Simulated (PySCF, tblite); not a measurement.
Isomers of C4H7OS (doublet state), one GFN2-xTB conformer each. Single-point energies are computed at B3LYP/pcH-1 (PySCF, gas phase, no added dispersion term), electronic only. GFN2-xTB treats the open shell by occupation alone, and not every SCF solution was tested for stability.

Task: Rank them by B3LYP/pcH-1 energy, lowest first (kcal/mol).
A. `[CH2:1][O:2][C:3](=[S:4])[CH2:5][CH3:6]` (doublet state) with H–C1–O2–C3 179° and -1°, C1–O2–C3–S4 -1°, O2–C3–C5–C6 -85°
B. `[CH2:1]/[CH:2]=[CH:3]\[S@:4]([CH3:5])=[O:6]` (doublet state) with H–C1–C2–C3 178° and -4°, C2–C3–S4–C5 -83°
C. `[CH3:1][S:2][C@H:3]1[CH:4][CH2:5][O:6]1` (doublet state) with C1–S2–C3–C4 -167°

Result: A (0.0), C (26.5), B (31.1).

Neighbours under 5.0 kcal/mol apart (CS[C@H]1[CH]CO1 and [CH2]/C=C\[S@](C)=O) can change places with a better method, another conformer or zero-point energy. GFN2-xTB itself gives, in the same order: 0.0, 24.5, 24.9. Both levels put the same isomer lowest; measured from each level's own lowest isomer, the values differ by up to 6.2 kcal/mol ([CH2]/C=C\[S@](C)=O: 24.9 against 31.1).

Task: What happens when harmonic zero-point energies from GFN2-xTB frequencies are added?

Result: 
```tsv
SMILES	ZPE (kcal/mol)	electronic (kcal/mol)	with ZPE (kcal/mol)
[CH2]OC(=S)CC	62.5	0.0	0.0
CS[C@H]1[CH]CO1	61.5	26.5	25.4
[CH2]/C=C\[S@](C)=O	60.8	31.1	29.3
```

The zero-point energies span 1.7 kcal/mol. The order is unchanged.

Wall time of the runs with 13 atoms in the input: PySCF (3 runs), 37 to 49 s each. They ran on one thread of AMD EPYC 7B13 or Arm Neoverse V1. Each time covers all that its run computed. The hosts were shared, so the times are rough.
